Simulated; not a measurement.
Input file:

```yaml
crystal:
  periodic: [false, false, false]
  atoms:
    - {symbol: Al, position_ang: [0.000000, 0.000000, 0.349567]}
    - {symbol: Ga, position_ang: [0.000000, 0.000000, -2.320933]}
    - {symbol: H, position_ang: [0.000000, 0.000000, 1.971367]}
basis:
  gaussian: {orbitals: cc-pVDZ}
total_charge: 1
magnetization: {spin_polarized: true, initial_magnetization: 0}
hamiltonian: {xc: hf}
scf: {lower_state_search: off}
output: {orbitals: {seedname: orbitals}}
```

```sh
$ dft run in.yaml --threads 1 --pin off --events-out ev --progress --plain --max-ram 2393MiB
```

Problem. Roughly how long does this take on 1 thread of Arm Neoverse V1, shared host, and how much host memory?

Solution. 0.51 s wall and 0.09 GiB.

```
these checks for a lower state are left out or cut short: stability, starts, cluster_reference, orbital_swaps, neighbouring_geometries, increment
548 factors; integrals over basis functions are off by at most 1.0e-3 eV
mean field evaluation 1: about -58924.5030 eV, gradient 6.0e0 eV
mean field evaluation 2: about -58924.5037 eV, gradient 6.0e0 eV
mean field evaluation 4: about -58925.1297 eV, gradient 5.0e-1 eV
mean field evaluation 8: about -58925.1356 eV, gradient 1.5e-4 eV
mean field -58925.13560947 eV, -2165.4587927564 hartree, gradient 2.1e-6 eV, S^2 0.000000; 0 other end points of the search recorded, 0 dependent functions left out
reference -58925.13560947 eV, -2165.4587927564 hartree; 22, 22 occupied and 28, 28 virtual orbitals, 548 factors
Total energy: -58925.13560947 eV, -2165.4587927564 hartree
Checks for a lower state left out: stability, starts, cluster_reference, orbital_swaps, neighbouring_geometries, increment
```
